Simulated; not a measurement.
Reaction: CH3Cl (SMILES ClC) → CH3Cl+ (parent SMILES CCl, doublet) + e-
Each species at its own B3LYP-D3(BJ)/def2-TZVP minimum.

Total energies in hartree. UHF or UKS for unpaired electrons; spin-orbit terms are left out. Cores are frozen in correlated methods. No relativity.

```tsv
species	HF/cc-pV(T+d)Z	CCSD(T)/cc-pV(T+d)Z	HF/cc-pV(Q+d)Z	CCSD(T)/cc-pV(Q+d)Z	CCSDT(Q)/cc-pV(T+d)Z
1: CH3Cl (chloromethane, SMILES CCl)	-499.14866	-499.56846	-499.15509	-499.60467	-499.56981
2: CH3Cl+ (parent SMILES CCl, doublet)	-498.77053	-499.15616	-498.77712	-499.18781	-499.15799
```

**Question.** Work out the adiabatic ionisation energy (0 K, harmonic B3LYP-D3(BJ) zero-point energies) in eV: take Hartree-Fock from cc-pV(Q+d)Z, extrapolate the CCSD(T) correlation energy as X^-3 (X = 3, 4), and add CCSDT(Q) - CCSD(T) in cc-pV(T+d)Z. The further terms named in the bracket sum to -0.00482 hartree. 1 hartree = 27.211 eV.

**Answer.** 
Species 1: correlation (64·(-0.44958) - 27·(-0.41980))/37 = -0.47131; step -0.00135; E1 = -499.15509 + (-0.47131) + (-0.00135) = -499.62775
Species 2: correlation (64·(-0.41069) - 27·(-0.38563))/37 = -0.42898; step -0.00183; E2 = -498.77712 + (-0.42898) + (-0.00183) = -499.20793
-1·E1 +1·E2 -0.00482 = 0.41500 hartree = 11.29 eV. Measured: 11.26 eV (CCCBDB table in ASE). The composite differs from it by +0.03 eV; core, relativistic and spin-orbit terms are not in it.
